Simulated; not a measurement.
Input (B3LYP-D3(BJ)/def2-TZVP):

Input:
```yaml
crystal:
  periodic: [false, false, false]
  atoms:
    - {symbol: C, position_ang: [-0.00219240, 0.00995503, -0.94498316]}
    - {symbol: C, position_ang: [0.00300387, 0.00966038, 0.58580663]}
    - {symbol: F, position_ang: [-0.02274545, 1.25804616, -1.35193965]}
    - {symbol: F, position_ang: [1.08599418, -0.59671308, -1.35753658]}
    - {symbol: F, position_ang: [-1.07451753, -0.62931168, -1.35037608]}
    - {symbol: N, position_ang: [0.00663612, 0.01205154, 1.72333403]}
    - {symbol: H, position_ang: [0.01074227, 0.01399018, 2.74473930]}
basis:
  gaussian:
    orbitals: def2-TZVP
hamiltonian:
  xc: b3lyp
  dispersion: d3bj
total_charge: 1
relax: {f_tol: 0.002, max_steps: 150}
```

Output:

```
WARN dft: RAYON_NUM_THREADS=4 ignored (pool sized by the plan → 4); use --threads N
Functional definition: B3LYP
integrals: 0.09 GiB planned
1027 factors; their error is unknown
mean field: 0.87 GiB planned
mean field evaluation 1: about -11717.3167 eV, gradient 8.0e1 eV
mean field evaluation 2: about -11708.9035 eV, gradient 1.1e2 eV
mean field evaluation 4: about -11725.5606 eV, gradient 8.3e0 eV
mean field evaluation 8: about -11725.6802 eV, gradient 1.8e-1 eV
mean field evaluation 16: about -11725.7055 eV, gradient 2.2e-4 eV
mean field -11725.70552979 eV, -430.9117302511 hartree, gradient 5.9e-5 eV, S^2 0.000000; 0 other end points of the search recorded, 0 dependent functions left out
the calculation of the forces begins
reference -11725.70571192 eV, -430.9117369444 hartree; 23, 23 occupied and 169, 169 virtual orbitals, 1027 factors
relax step   1: F+E_penalty+E_count = -11725.88060633 eV  Δ(F+E_penalty+E_count) = +0.000e0 eV  max|allowed force component| = 1.104e0 eV/Å  Δτ_max = 0.0000 Å  (29 SCF iters, accepted)
these checks for a lower state are left out or cut short: starts, cluster_reference, orbital_swaps, neighbouring_geometries, increment
integrals: 0.09 GiB planned
1027 factors; their error is unknown
mean field: 0.87 GiB planned
mean field -11725.71992156 eV, -430.9122591390 hartree, gradient 1.8e-5 eV, S^2 0.000000; 0 other end points of the search recorded, 0 dependent functions left out
the calculation of the forces begins
reference -11725.72010369 eV, -430.9122658320 hartree; 23, 23 occupied and 169, 169 virtual orbitals, 1027 factors
relax step   2: F+E_penalty+E_count = -11725.89523737 eV  Δ(F+E_penalty+E_count) = -1.463e-2 eV  max|allowed force component| = 4.390e-1 eV/Å  Δτ_max = 0.0112 Å  (33 SCF iters, accepted)
these checks for a lower state are left out or cut short: starts, cluster_reference, orbital_swaps, neighbouring_geometries, increment
integrals: 0.09 GiB planned
1027 factors; their error is unknown
mean field: 0.87 GiB planned
mean field evaluation 32: about -11725.7235 eV, gradient 1.8e-5 eV
mean field -11725.72351684 eV, -430.9123912631 hartree, gradient 1.8e-5 eV, S^2 0.000000; 0 other end points of the search recorded, 0 dependent functions left out
the calculation of the forces begins
reference -11725.72369920 eV, -430.9123979647 hartree; 23, 23 occupied and 169, 169 virtual orbitals, 1027 factors
relax step   3: F+E_penalty+E_count = -11725.89848262 eV  Δ(F+E_penalty+E_count) = -3.245e-3 eV  max|allowed force component| = 1.090e-1 eV/Å  Δτ_max = 0.0094 Å  (34 SCF iters, accepted)
these checks for a lower state are left out or cut short: starts, cluster_reference, orbital_swaps, neighbouring_geometries, increment
integrals: 0.09 GiB planned
1027 factors; their error is unknown
mean field: 0.87 GiB planned
mean field -11725.72388046 eV, -430.9124046258 hartree, gradient 1.5e-5 eV, S^2 0.000000; 0 other end points of the search recorded, 0 dependent functions left out
the calculation of the forces begins
reference -11725.72406287 eV, -430.9124113292 hartree; 23, 23 occupied and 169, 169 virtual orbitals, 1027 factors
relax step   4: F+E_penalty+E_count = -11725.89875968 eV  Δ(F+E_penalty+E_count) = -2.771e-4 eV  max|allowed force component| = 2.668e-2 eV/Å  Δτ_max = 0.0024 Å  (34 SCF iters, accepted)
these checks for a lower state are left out or cut short: starts, cluster_reference, orbital_swaps, neighbouring_geometries, increment
integrals: 0.09 GiB planned
1027 factors; their error is unknown
mean field: 0.87 GiB planned
mean field -11725.72389976 eV, -430.9124053350 hartree, gradient 1.5e-5 eV, S^2 0.000000; 0 other end points of the search recorded, 0 dependent functions left out
the calculation of the forces begins
reference -11725.72408217 eV, -430.9124120383 hartree; 23, 23 occupied and 169, 169 virtual orbitals, 1027 factors
relax step   5: F+E_penalty+E_count = -11725.89878040 eV  Δ(F+E_penalty+E_count) = -2.072e-5 eV  max|allowed force component| = 2.055e-2 eV/Å  Δτ_max = 0.0011 Å  (34 SCF iters, accepted)
these checks for a lower state are left out or cut short: starts, cluster_reference, orbital_swaps, neighbouring_geometries, increment
integrals: 0.09 GiB planned
1027 factors; their error is unknown
mean field: 0.87 GiB planned
mean field -11725.72390923 eV, -430.9124056832 hartree, gradient 1.5e-5 eV, S^2 0.000000; 0 other end points of the search recorded, 0 dependent functions left out
the calculation of the forces begins
reference -11725.72409164 eV, -430.9124123867 hartree; 23, 23 occupied and 169, 169 virtual orbitals, 1027 factors
relax step   6: F+E_penalty+E_count = -11725.89878274 eV  Δ(F+E_penalty+E_count) = -2.341e-6 eV  max|allowed force component| = 5.044e-4 eV/Å  Δτ_max = 0.0002 Å  (32 SCF iters, accepted)
integrals: 0.09 GiB planned
1027 factors; their error is unknown
mean field: 0.87 GiB planned
mean field evaluation 64: about -11725.5852 eV, gradient 8.1e0 eV
mean field -11725.72390923 eV, -430.9124056832 hartree, gradient 1.5e-5 eV, S^2 0.000000; 1 other end points of the search recorded, 0 dependent functions left out
the calculation of the forces begins
reference -11725.72409164 eV, -430.9124123867 hartree; 23, 23 occupied and 169, 169 virtual orbitals, 1027 factors
Total energy: -11725.89896515 eV, -430.9188388695 hartree
Atom 0 at    -0.002376     0.010624    -0.966747 Å, force     0.000015     0.000010    -0.000076 eV/Å
Atom 1 at     0.003023     0.011292     0.593056 Å, force    -0.000194     0.000328    -0.000504 eV/Å
Atom 2 at    -0.022702     1.264143    -1.348387 Å, force     0.000003     0.000159     0.000014 eV/Å
Atom 3 at     1.091506    -0.599903    -1.351501 Å, force     0.000207    -0.000116     0.000036 eV/Å
Atom 4 at    -1.079896    -0.632816    -1.343964 Å, force    -0.000203    -0.000129     0.000035 eV/Å
Atom 5 at     0.006886     0.011939     1.725491 Å, force     0.000322    -0.000358     0.000078 eV/Å
Atom 6 at     0.010481     0.012400     2.741097 Å, force    -0.000150     0.000106     0.000417 eV/Å
Dipole moment:     0.005409     0.000689     1.556406 e Å
```
